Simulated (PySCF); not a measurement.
Li, charge -1, singlet (in this run its highest filled SCF level lies above zero, so its values depend strongly on the basis, on diffuse functions most of all). Base run: PBE0/cc-pVDZ run with PySCF.

PySCF was given this input:
```python
from pyscf import gto, scf, dft

mol = gto.M(
    atom='''
Li    0.00000000    0.00000000    0.00000000
''',
    basis='cc-pvdz',
    charge=-1,
    verbose=5,
)

mf = dft.RKS(mol)
mf.xc = 'pbe0'
mf.kernel()
```

Variants of this job, named by their change:

```csv
change,ΔE vs base (kcal/mol),<S^2>,SCF cycles,outcome
base,0.000,0.000,5,converged
charge = -2; multiplicity = 2,91.6,0.755,7,converged
charge = -1; multiplicity = 5,1367.5,6.000,6,converged
charge = -2; multiplicity = 2; reference = restricted open-shell,91.9,0.750,6,converged
charge = 0; multiplicity = 2,7.27,0.750,4,converged
charge = 1; multiplicity = 1,___,0.000,4,converged
charge = -1; multiplicity = 5; reference = restricted open-shell,-,-,50,not converged
charge = -1; multiplicity = 3; reference = restricted open-shell,14.71,2.000,7,converged
reference = unrestricted,0.000,0.000,5,converged
charge = 0; multiplicity = 4; reference = restricted open-shell,-,-,50,not converged
charge = 0; multiplicity = 4,1388.5,3.750,6,converged
charge = -1; multiplicity = 3,14.71,2.000,6,converged
```

Task: Complete the blanks.

Result: 
- charge = 1; multiplicity = 1, ΔE vs base (kcal/mol): 135.6

Open shells are given as the SCF converged; they aren't shown to be the lowest states, and a large step between rows can be another state.

All states are at the same geometry, so the differences are vertical. Another spin state of an ion may lie lower. Anions depend strongly on diffuse functions, and one that lies above the neutral species isn't bound at this level. A row whose <S^2> is well above S(S+1) is a mixture of spin states.
